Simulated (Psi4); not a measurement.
# [CHO2]− (formate(1-)): DSD-PBEP86/cc-pVTZ (density fitting for correlation)

Aim: the vertical singlet–triplet gap of [CHO2]− (formate(1-)) at DSD-PBEP86/cc-pVTZ (density fitting for correlation), from 2 runs. 

Program for the calculation: Psi4 1.11.

2 further runs of the same task are left out: 2 set aside as unsound or not needed.

**1. The system as given**

The species is [CHO2]− (4 atoms), meant as a singlet with charge -1. SMILES: `O=C[O-]`. The shape is that of a PBE0-D4/def2-TZVPD optimisation.

Bond lengths: O1–C2 1.246 Å, C2–O3 1.246 Å, C2–H4 1.139 Å. Angles: O1–C2–O3 130.4°, O1–C2–H4 114.8°, O3–C2–H4 114.8°.

**2. A single-point energy at DSD-PBEP86/cc-pVTZ (density fitting for correlation)**

Input file cho2.py:

```python
import psi4

psi4.set_memory(2200000000)
psi4.set_num_threads(1)
psi4.core.set_output_file('output.dat', False)

geom = psi4.geometry("""
-1 1
O     -2.23701999     0.04004330     0.79049134
C     -0.01608157    -0.03898505     0.01470207
O      1.49424424    -1.84000743    -0.11109700
H      0.75885732     1.83894918    -0.69409641
units au
symmetry c1
""")

psi4.set_options({
    'basis': 'cc-pVTZ',
    'puream': True,
    'e_convergence': 1e-09,
    'd_convergence': 1e-08,
    'scf_type': 'pk',
    'dft_radial_points': 99,
    'dft_spherical_points': 590,
    'num_frozen_docc': 3,
})

energy_value, wavefunction = psi4.energy("dsd-pbep86", return_wfn=True)
print('E =', round(energy_value, 9))
```

Command:

```console
python cho2.py
```

output.dat:

```text
[...]
  Running in c1 symmetry.
[...]
  Nuclear repulsion =   62.760027893130790
[...]
  Multiplicity = 1
[...]
  Nalpha       = 12
  Nbeta        = 12
[...]
    Number of basis functions: 104
[...]
   @RKS iter   1:  -188.48257555042983   -7.10698e-01   6.40247e-03 DIIS/ADIIS
[...]
   @RKS iter  11:  -188.64657977980767   -3.78009e-12   2.68583e-09 DIIS
[...]
    Orbital Energies [Eh]
    ---------------------
    Doubly Occupied:
       1A    -19.770082     2A    -19.770056     3A    -10.728026
       4A     -1.030685     5A     -0.938292     6A     -0.467028
       7A     -0.352079     8A     -0.312595     9A     -0.280664
      10A     -0.137525    11A     -0.127482    12A     -0.121328
[...]
  @RKS Final Energy:  -188.64657977980767
   => Energetics <=
    Nuclear Repulsion Energy =             62.7600278931307898
    One-Electron Energy =                -390.0144297100474091
    Two-Electron Energy =                 145.2207837672602864
    DFT Exchange-Correlation Energy =      -6.6129617301513193
    Empirical Dispersion Energy =           0.0000000000000000
    VV10 Nonlocal Energy =                  0.0000000000000000
    Total Energy =                       -188.6465797798076665
[...]
 Multipole Moments:
 ------------------------------------------------------------------------------------
     Multipole            Electronic (a.u.)      Nuclear  (a.u.)        Total (a.u.)
 ------------------------------------------------------------------------------------
 L = 1.  Multiply by 2.5417464519 to convert [e a0] to [Debye]
 Dipole X            :         -0.3156283            0.5005258            0.1848975
 Dipole Y            :         -0.7649218            1.2129304            0.4480086
 Dipole Z            :          0.2886984           -0.4578112           -0.1691128
 Magnitude           :                                                    0.5133205
[...]
```

The script printed:

```text
E = -188.980929858
```

Wall time 10 s (1 thread of Intel Xeon Platinum 8488C (Sapphire Rapids), shared host); peak memory 1.1 GiB.

**3. The triplet**

Input file run.py:

```python
import psi4

psi4.set_memory('2200 MB')
psi4.set_num_threads(1)
psi4.core.set_output_file('psi4.out', False)

m = psi4.geometry("""
-1 3
O     -2.23701999     0.04004330     0.79049134
C     -0.01608157    -0.03898505     0.01470207
O      1.49424424    -1.84000743    -0.11109700
H      0.75885732     1.83894918    -0.69409641
units bohr
symmetry c1
""")

options = {'basis': 'cc-pVTZ', 'reference': 'uks', 'puream': True, 'e_convergence': 1e-09, 'd_convergence': 1e-08, 'scf_type': 'pk', 'dft_radial_points': 99, 'dft_spherical_points': 590, 'num_frozen_docc': 3, 'maxiter': 100}
psi4.set_options(options)

e = psi4.energy("dsd-pbep86")
print('E =', round(e, 9))
```

Command:

```console
python run.py
```

psi4.out:

```text
[...]
  Running in c1 symmetry.
[...]
  Nuclear repulsion =   62.760027893130790
[...]
  Multiplicity = 3
[...]
  Nalpha       = 13
  Nbeta        = 11
[...]
    Number of basis functions: 104
[...]
   @UKS iter   1:  -188.27521379088043   -5.03336e-01   5.68087e-03 DIIS/ADIIS
[...]
   @UKS iter  17:  -188.42961083809229   -2.07478e-12   4.80827e-09 DIIS
[...]
   @S^2 Observed:                2.030379916E+00
[...]
    Orbital Energies [Eh]
    ---------------------
    Alpha Occupied:
       1A    -19.795979     2A    -19.795965     3A    -10.652110
       4A     -1.056757     5A     -0.973008     6A     -0.500228
       7A     -0.370093     8A     -0.339722     9A     -0.328860
      10A     -0.205350    11A     -0.185194    12A     -0.180081
      13A      0.099477
    Alpha Virtual:
      14A      0.327012    15A      0.471228    16A      0.491887
      17A      0.597581    18A      0.665047    19A      0.740222
      20A      0.834354    21A      0.849677    22A      0.912199
      23A      0.917805    24A      0.943805    25A      0.963875
[...]
  @UKS Final Energy:  -188.42961083809229
   => Energetics <=
    Nuclear Repulsion Energy =             62.7600278931307898
    One-Electron Energy =                -389.8758168032822482
    Two-Electron Energy =                 145.3009769192109957
    DFT Exchange-Correlation Energy =      -6.6147988471517936
    Empirical Dispersion Energy =           0.0000000000000000
    VV10 Nonlocal Energy =                  0.0000000000000000
    Total Energy =                       -188.4296108380922874
[...]
 Multipole Moments:
 ------------------------------------------------------------------------------------
     Multipole            Electronic (a.u.)      Nuclear  (a.u.)        Total (a.u.)
 ------------------------------------------------------------------------------------
 L = 1.  Multiply by 2.5417464519 to convert [e a0] to [Debye]
 Dipole X            :         -0.3891099            0.5005258            0.1114160
 Dipole Y            :         -0.9430230            1.2129304            0.2699074
 Dipole Z            :          0.3559305           -0.4578112           -0.1018807
 Magnitude           :                                                    0.3092623
[...]
```

Standard output:

```text
E = -188.75831953
```

It took 19 s on 1 thread of Intel Xeon Platinum 8488C (Sapphire Rapids), shared host; peak memory 1.1 GiB.

**4. What came out**

At DSD-PBEP86/cc-pVTZ (density fitting for correlation), 3 core orbitals frozen:

| quantity | value |
| --- | --- |
| singlet: total energy | -188.98093 Eh |
| singlet: HOMO energy (SCF part's orbitals) | -3.30 eV |
| singlet: LUMO energy (SCF part's orbitals) | 8.97 eV |
| singlet: HOMO–LUMO gap (to an unbound level, set by the basis) | 12.27 eV |
| triplet: total energy | -188.75832 Eh |
| triplet: HOMO energy (SCF part's orbitals) (highest over α and β) | 2.71 eV |
| triplet: LUMO energy (SCF part's orbitals) (lowest over α and β) | 4.46 eV |
| triplet: ⟨S²⟩ | 2.030 |
| vertical energy of the triplet above the singlet | 6.058 eV |

**Reading.** At this shape the triplet lies 6.06 eV (140 kcal/mol) above the singlet. For an anion a state so high probably lies above electron detachment. The HOMO (triplet) lies at positive energy, 2.71 eV; only total energies tell whether the electron is bound.
